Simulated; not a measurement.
We consider chalcopyrite AgGaSe₂, described by r²SCAN+rVV10 (PAW).

Settings: plane-wave cutoff 560 eV, 8×8×8 k mesh, Fermi–Dirac smearing 0.01 eV, no spin polarisation, scalar-relativistic PAW data made under PBE.

Equation-of-state points:

```csv
V (Å³/atom),E − E_lowest (meV/atom)
23.492,8.01
23.982,1.93
24.471,0.00
24.961,1.78
25.450,6.88
```

### Question
Fit the third-order Birch–Murnaghan equation and give B0 and B′.

### Answer
V0 = 24.471 Å³/atom, B0 = 60.6 GPa, B′ = 4.6 (fit to the energies at full precision).

Shape and atoms are relaxed at each volume.

Note: the bulk modulus comes from volumes at which shape and atoms were relaxed.

The computed numbers hold no vibrational or temperature effects.

Cost on a shared machine: roughly 80 core-minutes.
